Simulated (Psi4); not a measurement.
# SiH4 (silane) at wB97X/cc-pVTZ, part 2 of 2

Psi4 1.11.

### Step 3. The distorted shape: a single-point energy at wB97X/cc-pVTZ

Contents of input.dat:

```
memory 1600 MB

molecule molecule1 {
  0 1
  Si    -0.374786    -1.106999     0.211172
  H      0.592814    -1.795399     1.102172
  H     -1.705786    -1.062099     0.867272
  H     -0.479886    -1.847299    -1.071328
  H      0.468500     1.383800    -0.264200
  units angstrom
  symmetry c1
  no_reorient
  no_com
}

set {
  basis cc-pVTZ
  puream true
  e_convergence 1e-09
  d_convergence 1e-08
  scf_type pk
  dft_radial_points 99
  dft_spherical_points 590
}

energy_value, wavefunction = energy('wb97x', return_wfn=True)
oeprop(wavefunction, 'LOWDIN_CHARGES', 'MULLIKEN_CHARGES', 'MAYER_INDICES')
```

Command:

```
$ psi4 input.dat output.dat -n 1
```

output.dat:

```text
Psi4 1.11 release

   => Loading Basis Set <=

    Name: CC-PVTZ
    Role: ORBITAL
    Keyword: BASIS

         ---------------------------------------------------------
                                   SCF
                              RKS Reference
                        1 Threads,   1525 MiB Core
         ---------------------------------------------------------

  ==> Geometry <==

    Molecular point group: c1
    Full point group: C1

    Geometry (in Angstrom), charge = 0, multiplicity = 1:

       Center              X                  Y                   Z               Mass
    ------------   -----------------  -----------------  -----------------  -----------------
         SI          -0.374786000000    -1.106999000000     0.211172000000    27.976926534650
         H            0.592814000000    -1.795399000000     1.102172000000     1.007825032230
         H           -1.705786000000    -1.062099000000     0.867272000000     1.007825032230
         H           -0.479886000000    -1.847299000000    -1.071328000000     1.007825032230
         H            0.468500000000     1.383800000000    -0.264200000000     1.007825032230

  Running in c1 symmetry.

  Rotational constants: A =      2.84606  B =      0.31685  C =      0.31685 [cm^-1]
  Rotational constants: A =  85322.64255  B =   9498.94558  C =   9498.82047 [MHz]
  Nuclear repulsion =   18.856460804808737

  Charge       = 0
  Multiplicity = 1
  Electrons    = 18
  Nalpha       = 9
  Nbeta        = 9

  ==> Algorithm <==

  SCF Algorithm Type is PK.
  DIIS enabled.
  MOM disabled.
  Fractional occupation disabled.
  Guess Type is SAD.
  Energy threshold   = 1.00e-09
  Density threshold  = 1.00e-08
  Integral threshold = 1.00e-12

  ==> Primary Basis <==

  Basis Set: CC-PVTZ
    Blend: CC-PVTZ
    Number of shells: 36
    Number of basis functions: 90
    Number of Cartesian functions: 99
    Spherical Harmonics?: true
    Max angular momentum: 3

  ==> DFT Potential <==

   => LibXC <=

    Version 7.1.2

   => Composite Functional: WB97X <=

    wB97X Hyb-GGA Exchange-Correlation Functional

    Deriv               =              1
    GGA                 =           TRUE
    Meta                =          FALSE

    Exchange Hybrid     =           TRUE
    MP2 Hybrid          =          FALSE

   => Exchange-Correlation Functionals <=

    1.0000   wB97X range-separated functional

   => Exact (HF) Exchange <=

    0.8423            HF,LR [omega = 0.3000]
    0.1577               HF

   => LibXC Density Thresholds  <==

    XC_HYB_GGA_XC_WB97X:  1.00E-14

   => Molecular Quadrature <=

    Radial Scheme          =       TREUTLER
    Pruning Scheme         =           NONE
    Nuclear Scheme         =       TREUTLER

    Blocking Scheme        =         OCTREE
    BS radius alpha        =              1
    Pruning alpha          =              1
    Radial Points          =             99
    Spherical Points       =            590
    Total Points           =         281153
    Total Blocks           =           2061
    Max Points             =            256
    Max Functions          =             90
    Weights Tolerance      =       1.00E-15

  ==> Integral Setup <==

  Using in-core PK algorithm.
   Calculation information:
      Number of atoms:                   5
      Number of AO shells:              36
      Number of primitives:             92
      Number of atomic orbitals:        99
      Number of basis functions:        90

      Integral cutoff                 1.00e-12
      Number of threads:                 1

  Performing in-core PK
  Using 25159680 doubles for integral storage.
  We computed 213654 shell quartets total.
  Whereas there are 222111 unique shell quartets.

  Computing range-separated integrals for PK
  We computed 213654 wK shell quartets total.
  Whereas there are 222111 wK unique shell quartets.

  ==> DiskJK: Disk-Based J/K Matrices <==

    J tasked:                  Yes
    K tasked:                  Yes
    wK tasked:                 Yes
    Omega:               3.000E-01
    Memory [MiB]:              510
    Schwarz Cutoff:          1E-12

  Cached 100.0% of DFT collocation blocks in 0.619 [GiB].

  Minimum eigenvalue in the overlap matrix is 2.8047604639E-03.
  Reciprocal condition number of the overlap matrix is 5.7603741636E-04.
    Using symmetric orthogonalization.

  ==> Pre-Iterations <==

  SCF Guess: Superposition of Atomic Densities via on-the-fly atomic UHF (no occupation information).

   -------------------------
    Irrep   Nso     Nmo
   -------------------------
     A         90      90
   -------------------------
    Total      90      90
   -------------------------

  ==> Iterations <==

                        Total Energy        Delta E     RMS |[F,P]|

   @RKS iter SAD:  -291.18323978046396   -2.91183e+02   0.00000e+00
   @RKS iter   1:  -291.72092093984162   -5.37681e-01   2.31935e-03 ADIIS/DIIS
   @RKS iter   2:  -291.74485049217725   -2.39296e-02   1.39939e-03 ADIIS/DIIS
   @RKS iter   3:  -291.75361427117343   -8.76378e-03   1.67142e-04 ADIIS/DIIS
   @RKS iter   4:  -291.75411068054706   -4.96409e-04   2.91506e-05 DIIS
   @RKS iter   5:  -291.75412092006911   -1.02395e-05   4.47521e-06 DIIS
   @RKS iter   6:  -291.75412120717630   -2.87107e-07   7.55897e-07 DIIS
   @RKS iter   7:  -291.75412121527444   -8.09814e-09   1.32116e-07 DIIS
   @RKS iter   8:  -291.75412121546583   -1.91392e-10   3.30844e-08 DIIS
   @RKS iter   9:  -291.75412121547885   -1.30171e-11   4.70765e-09 DIIS
  Energy and wave function converged.

  ==> Post-Iterations <==

   Electrons on quadrature grid:
      Ntotal   =   18.0000000342 ; deviation = 3.416e-08

    Orbital Energies [Eh]
    ---------------------

    Doubly Occupied:

       1A    -66.194510     2A     -5.435450     3A     -3.794001
       4A     -3.789751     5A     -3.789750     6A     -0.678132
       7A     -0.479535     8A     -0.479501     9A     -0.346213

    Virtual:

      10A     -0.031038    11A      0.106511    12A      0.106541
      13A      0.121470    14A      0.240636    15A      0.261660
      16A      0.261671    17A      0.264713    18A      0.264721
      19A      0.364926    20A      0.385854    21A      0.385875
      22A      0.387353    23A      0.437280    24A      0.491306
      25A      0.639907    26A      0.639929    27A      0.721413
      28A      0.721419    29A      0.736362    30A      0.845957
      31A      0.845966    32A      0.878611    33A      0.942218
      34A      0.991262    35A      0.991270    36A      1.045122
      37A      1.045131    38A      1.109340    39A      1.109364
      40A      1.148868    41A      1.286281    42A      1.347318
      43A      1.347390    44A      1.414124    45A      1.444340
      46A      1.450169    47A      1.450220    48A      1.512518
      49A      1.627423    50A      1.627431    51A      2.225569
      52A      2.385526    53A      2.385587    54A      2.433379
      55A      2.557702    56A      2.856307    57A      2.856465
      58A      3.234293    59A      3.273464    60A      3.273487
      61A      3.351458    62A      3.351465    63A      3.367289
      64A      3.367292    65A      3.397674    66A      3.426838
      67A      3.426864    68A      3.456222    69A      3.548768
      70A      3.590994    71A      3.591098    72A      3.645632
      73A      3.645694    74A      3.657965    75A      3.738236
      76A      3.780897    77A      3.780921    78A      3.953994
      79A      3.954007    80A      3.995570    81A      4.015445
      82A      4.031849    83A      4.085628    84A      4.085653
      85A      4.220099    86A      4.261140    87A      4.261262
      88A      4.713319    89A      4.713419    90A      5.181324

    Final Occupation by Irrep:
              A
    DOCC [     9 ]
    NA   [     9 ]
    NB   [     9 ]

  @RKS Final Energy:  -291.75412121547885

   => Energetics <=

    Nuclear Repulsion Energy =             18.8564608048087372
    One-Electron Energy =                -440.1500873291894891
    Two-Electron Energy =                 145.9682258220707354
    DFT Exchange-Correlation Energy =     -16.4287205131688303
    Empirical Dispersion Energy =           0.0000000000000000
    VV10 Nonlocal Energy =                  0.0000000000000000
    Total Energy =                       -291.7541212154788468

Computation Completed

Properties will be evaluated at   0.000000,   0.000000,   0.000000 [a0]

Properties computed using the SCF density matrix

 Multipole Moments:

 ------------------------------------------------------------------------------------
     Multipole            Electronic (a.u.)      Nuclear  (a.u.)        Total (a.u.)
 ------------------------------------------------------------------------------------

 L = 1.  Multiply by 2.5417464519 to convert [e a0] to [Debye]
 Dipole X            :         11.7795280          -12.0401292           -0.2606012
 Dipole Y            :         34.7929667          -35.5627238           -0.7697572
 Dipole Z            :         -6.6379720            6.7847291            0.1467571
 Magnitude           :                                                    0.8258188

 ------------------------------------------------------------------------------------

	total time  =         12 seconds =       0.20 minutes

Properties will be evaluated at   0.000000,   0.000000,   0.000000 [a0]
OEProp: No title given, name of density matrix used for the following properties is 'SCF density'
  Mulliken Charges: (a.u.)
   Center  Symbol    Alpha    Beta     Spin     Total
       1    SI     6.95998  6.95998  0.00000  0.08004
       2     H     0.48744  0.48744  0.00000  0.02513
       3     H     0.48744  0.48744  0.00000  0.02513
       4     H     0.48742  0.48742  0.00000  0.02515
       5     H     0.57772  0.57772  0.00000 -0.15544

   Total alpha =  9.00000, Total beta =  9.00000, Total charge =  0.00000

  Lowdin Charges: (a.u.)
   Center  Symbol    Alpha    Beta     Spin     Total
       1    SI     6.76596  6.76596  0.00000  0.46808
       2     H     0.55494  0.55494  0.00000 -0.10989
       3     H     0.55494  0.55494  0.00000 -0.10989
       4     H     0.55495  0.55495  0.00000 -0.10989
       5     H     0.56920  0.56920  0.00000 -0.13841

  Total alpha =  9.00000, Total beta =  9.00000, Total charge =  0.00000

  Mayer Bond Indices:

  Irrep: 1 Size: 5 x 5

                 1                   2                   3                   4                   5

    1     0.00000000000000     0.95965979085095     0.95965910518423     0.95964407092945     0.92845720054738
    2     0.95965979085095     0.00000000000000     0.00723191898178     0.00723796897194     0.01506581528869
    3     0.95965910518423     0.00723191898178     0.00000000000000     0.00723833364576     0.01506636798777
    4     0.95964407092945     0.00723796897194     0.00723833364576     0.00000000000000     0.01507105332839
    5     0.92845720054738     0.01506581528869     0.01506636798777     0.01507105332839     0.00000000000000

  Atomic Valences:

 #  #
 Irrep: 1
      1:    3.807420167512010
      2:    0.989195494093370
      3:    0.989195725799543
      4:    0.989191426875539
      5:    0.973660437152239

    Psi4 run time: 0:00:11.59
```

It took 13 s on 1 thread of Intel Xeon Platinum 8488C (Sapphire Rapids), shared host; peak memory 1.2 GiB.

### Step 4. What came out

The summary covers parts 1 to 2.

Level: wB97X/cc-pVTZ.

| quantity | value |
| --- | --- |
| first shape: total energy | -291.88316 Eh |
| first shape: dipole moment | 0.00 D |
| first shape: HOMO energy | -12.37 eV |
| first shape: LUMO energy | 3.24 eV |
| first shape: HOMO–LUMO gap | 15.60 eV |
| first shape: largest force on an atom | 0.033 eV/Å |
| distorted shape: total energy | -291.75412 Eh |
| distorted shape: dipole moment | 2.10 D |
| distorted shape: HOMO energy | -9.42 eV |
| distorted shape: LUMO energy | -0.84 eV |
| distorted shape: HOMO–LUMO gap | 8.58 eV |
| energy change with the Si1–H5 bond stretched from 1.485 to 2.672 Å | 3.511 eV |

**Reading.** With the Si1–H5 bond stretched from 1.485 to 2.672 Å the energy rises by 3.51 eV (339 kJ/mol). The first shape isn't relaxed at this level, so the change isn't measured from a minimum. A restricted reference can't describe the breaking bond well at this length.
